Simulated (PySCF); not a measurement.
Proton affinity (−ΔH): calculation against experiment

Level of theory: ωB97X-D3(BJ)/def2-TZVP single points in PySCF, grid level 2; every species was optimised with PBE0-D3(BJ)/def2-SVP. ωB97X-D3(BJ) is ωB97X-V with D3(BJ) in place of VV10. Zero-point and thermal terms (298.15 K, 1 bar) come from unscaled PBE0-D3(BJ)/def2-SVP harmonic frequencies, with soft modes damped to free rotors in the entropy.

| molecule | computed / kJ/mol | measured / kJ/mol | difference |
| --- | --- | --- | --- |
| `O=C=O` (CO2) | 543 | 541 | 2 |
| `N#P` (NP) | 813 | 789 | 24 |
| dimethyl disulfide, `CSSC` (C2H6S2) | 818 | 815 | 3 |
| diethyl ether, `CCOCC` (C4H10O) | 836 | 828 | 8 |
| acrylamide, `C=CC(N)=O` (C3H5NO) | 876 | 871 | 5 |
| N-methylmethanimine, `C=NC` (C2H5N) | 910 | 885 | 26 |
| `CNC(C)=O` (C3H7NO) | 902 | 889 | 13 |
| methylamine, `CN` (CH5N) | 908 | 899 | 9 |

Measured values: NIST Chemistry WebBook, evaluated or the median of agreeing entries. Evaluated proton affinities, basicities and acidities carry uncertainties of about 8 kJ/mol, some more. Mean signed difference 11.3 kJ/mol, mean absolute 11.3 kJ/mol, over these rows.

N-methylmethanimine: the gap is larger than usual, and may come from another state, site, conformer or species, from the functional or basis, or from an outlying measurement.

What do calculation and experiment give for formic acid, `O=CO` (CH2O2)?

Computed 754 kJ/mol, measured 742 kJ/mol.

Differences come from unrounded values, so a last digit can differ from that of the printed terms.

Timing: 9 timed runs behind this (inputs of 2 to 15 atoms) needed 7.9 s to 19 min of wall time each (median 2.9 min), on one thread of various AMD EPYC, Arm Neoverse and Intel Xeon processors. The hosts were shared with other jobs.
